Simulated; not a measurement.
System: spinel CdIn2S4. Method: r²SCAN+rVV10 (plane waves, PAW).

The input as run:

Input:
```yaml
crystal:
  lattice:
    - [0.0, 5.4726761384, 5.4726761384]
    - [5.4726761384, 0.0, 5.4726761384]
    - [5.4726761384, 5.4726761384, 0.0]
  atoms:
    - { symbol: Cd, position: [0.0, 0.0, 0.0] }
    - { symbol: Cd, position: [0.25, 0.25, 0.25] }
    - { symbol: In, position: [0.625, 0.125, 0.625] }
    - { symbol: In, position: [0.125, 0.625, 0.625] }
    - { symbol: In, position: [0.625, 0.625, 0.125] }
    - { symbol: In, position: [0.625, 0.625, 0.625] }
    - { symbol: S, position: [0.3843281331, 0.8470156008, 0.3843281331] }
    - { symbol: S, position: [0.4029843992, 0.8656718669, 0.8656718669] }
    - { symbol: S, position: [0.3843281331, 0.3843281331, 0.8470156008] }
    - { symbol: S, position: [0.8656718669, 0.4029843992, 0.8656718669] }
    - { symbol: S, position: [0.3843281331, 0.3843281331, 0.3843281331] }
    - { symbol: S, position: [0.8656718669, 0.8656718669, 0.8656718669] }
    - { symbol: S, position: [0.8470156008, 0.3843281331, 0.3843281331] }
    - { symbol: S, position: [0.8656718669, 0.8656718669, 0.4029843992] }
basis:
  ecutwfc: 560
  ecutrho_ratio: 4
  xc_grid: 3
kpoints:
  mp_grid: { grid: [6, 6, 6] }
hamiltonian:
  xc: r2scan
  dispersion: rvv10
  pseudopotentials: { kind: paw }
scf:
  occupations: { method: fermi_dirac, width: 0.01 }
output:
  forces: true
  stress: true
  eigenvalues: true
relax:
  f_tol: 0.004
  escape_saddle: false
  max_steps: 80
```

Output (set-up and result lines):

```
WARN output.stress: scf.convergence.dr2_threshold = 1.6e-8 eV (the default of a walk held to its f_tol) is looser than the 1.4e-9 eV advised for a printed …
Relaxation: its limit of steps is 80 (relax.max_steps)
Crystal: 14 atoms, lattice volume = 327.815 Å³
Basis set: ecut = 560 eV, 9841 PW (Γ), exchange–correlation on 180×180×180 points (27 copies of the dense FFT grid, shifted against one another)
Bands: 84, of which v1, the nominal top of the filled ones, is band 70 counted from 1 (69 counted from 0)
Symmetry: 48 space group operations
Space group: Fd-3m (ITA 227), of the structure as read, at distance tolerance 6.9e-5 Å
k-points: 16 of 216
Functional: x = r2scan, c = r2scan + rvv10(b = 11.95, C = 0.0093); τ floored in thin density (d = 2e-4 eV/Å³)
SCF iter   1: F=—  HF=-46225.738410 eV  |F-HF|=—  |Δ(HF+E_count)|=         —  Δρ=6.71e-3  dr2=8.91e-2  dr2_τ=6.92e-2
SCF iter   2: F=—  HF=-46225.832421 eV  |F-HF|=—  |Δ(HF+E_count)|=   9.40e-2  Δρ=3.60e-3  dr2=2.73e-2  dr2_τ=1.26e-3
  ...
SCF 1 converged in 7 iterations: F = -46225.833205 eV  dr2 = 6.11e-8
Crystal: 14 atoms, lattice volume = 327.815 Å³
Initial density: handed on by an earlier stage of this run
  ...
SCF iter   1: F=—  HF=-46225.834498 eV  |F-HF|=—  |Δ(HF+E_count)|=         —  Δρ=7.38e-7  dr2=1.60e-9  dr2_τ=1.06e-10
SCF iter   2: F=-46225.834498 eV  HF=-46225.834498 eV  |F-HF|=2.84e-10  |Δ(HF+E_count)|=  5.17e-10  Δρ=4.49e-7  dr2=6.25e-10  dr2_τ=1.59e-11
SCF 5 converged in 2 iterations: F = -46225.834498 eV  dr2 = 6.25e-10
SCF converged after 2 iterations
Free energy (F): -46225.834498 eV
Internal energy: -46225.834498 eV  (E = F + TS)
E sigma→0 (E₀):  -46225.834498 eV
Fermi energy:    7.078415 eV
--- Forces (eV/Å), atoms counted from 1 ---
  atom   1  Cd    -0.00000000     0.00000000    -0.00000000
  atom   2  Cd     0.00000000    -0.00000000     0.00000000
  atom   3  In    -0.00000000     0.00000000     0.00000000
  atom   4  In    -0.00000000     0.00000000    -0.00000000
  atom   5  In    -0.00000000     0.00000000     0.00000000
  atom   6  In    -0.00000000    -0.00000000    -0.00000000
  atom   7  S     -0.00027853     0.00027853    -0.00027853
  atom   8  S     -0.00027853     0.00027853     0.00027853
  atom   9  S     -0.00027853    -0.00027853     0.00027853
  atom  10  S      0.00027853    -0.00027853     0.00027853
  atom  11  S      0.00027853     0.00027853     0.00027853
  atom  12  S     -0.00027853    -0.00027853    -0.00027853
  atom  13  S      0.00027853    -0.00027853    -0.00027853
  atom  14  S      0.00027853     0.00027853    -0.00027853
--- Stress (GPa, compression-positive) ---
       -1.459462      -0.000000       0.000000
       -0.000000      -1.459462       0.000000
        0.000000       0.000000      -1.459462
  P = ⅓ Tr σ = -1.4595 GPa (-14.595 kbar)
```

The cell is one volume of an energy–volume scan, off the minimum.

The PAW data were made under PBE.
